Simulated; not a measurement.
System: C$_{7}$H$_{14}$, charge 0, multiplicity 1. SMILES: C[C@@H]1CC[C@H](C)C1
Coordinates optimised at B3LYP-D3(BJ)/def2-TZVP:
```xyz
21

C     -2.4987    -0.2215    -0.7192
C     -1.2281    -0.2950     0.1148
C     -0.7856     1.0596     0.7109
C      0.7580     0.9988     0.8234
C      1.1767    -0.3852     0.2781
C      2.5492    -0.4045    -0.3787
C      0.0152    -0.7680    -0.6434
H     -2.7713    -1.2007    -1.1193
H     -2.3656     0.4602    -1.5638
H     -3.3422     0.1427    -0.1281
H     -1.3959    -0.9952     0.9413
H     -1.2701     1.2543     1.6687
H     -1.0856     1.8675     0.0388
H      1.1110     1.1503     1.8444
H      1.2146     1.7837     0.2153
H      1.1821    -1.0953     1.1129
H      3.3304    -0.1029     0.3229
H      2.5796     0.2850    -1.2268
H      2.8012    -1.4010    -0.7485
H      0.0997    -0.2201    -1.5902
H     -0.0082    -1.8333    -0.8833
```
Charge 0, spin multiplicity 1.


Quantity: enthalpy of formation at 298 K (from the atomisation energy, B3LYP-D3(BJ)/def2-TZVP harmonic zero-point and thermal terms from the program, and the atoms' enthalpies of formation in the G2/97 table; no spin-orbit terms, and no core term in the frozen-core levels), in kcal/mol. Correlated levels leave the core frozen unless marked. Open shells are spin-unrestricted. No spin-orbit coupling. Non-relativistic unless marked X2C. The coupled-cluster limit lacks core correlation, which all-electron functionals hold. CBS(X,Y): correlation extrapolated as X^-3; Hartree-Fock from the larger set. [CCSD(T)-MP2]/basis is that difference in the basis named.

| level | program | enthalpy of formation at 298 K (kcal/mol) |
|---|---|---|
| PBE/def2-TZVPD | unnamed code | -55.8 |

**Question.** Predict the RI-MP2/CBS(aug-cc-pVTZ,aug-cc-pVQZ)+[CCSD(T)-MP2]/aug-cc-pVTZ result.

**Answer.** -29.4 kcal/mol
